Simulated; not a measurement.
We consider Cs₂SnI₆ (Fm-3m, No. 225), described by r²SCAN+rVV10 (PAW).

Settings: plane-wave cutoff 560 eV, 6×6×6 k mesh, Fermi–Dirac smearing 0.01 eV, scalar-relativistic PAW data made under PBE.

Cell (relaxed at this level):

```xyz
9
Lattice="0.0000 5.8047 5.8047 5.8047 0.0000 5.8047 5.8047 5.8047 0.0000" Properties=species:S:1:pos:R:3 pbc="T T T"
I      2.8731     5.8047     5.8047
I      5.8047     2.8731     5.8047
I      8.7363     5.8047     5.8047
I      5.8047     8.7363     5.8047
I      5.8047     5.8047     2.8731
I      5.8047     5.8047     8.7363
Cs     2.9024     2.9024     2.9024
Cs     8.7071     8.7071     8.7071
Sn     0.0000     0.0000     0.0000
```

Q: What does this level give for the band gap?

A: 
- band gap: 0.26 eV

Spin–orbit coupling is not included; it can close the smallest gap of 0.26 eV.

Computed values are for the static lattice.

Computing time: about 5 core-minutes (a rough figure).
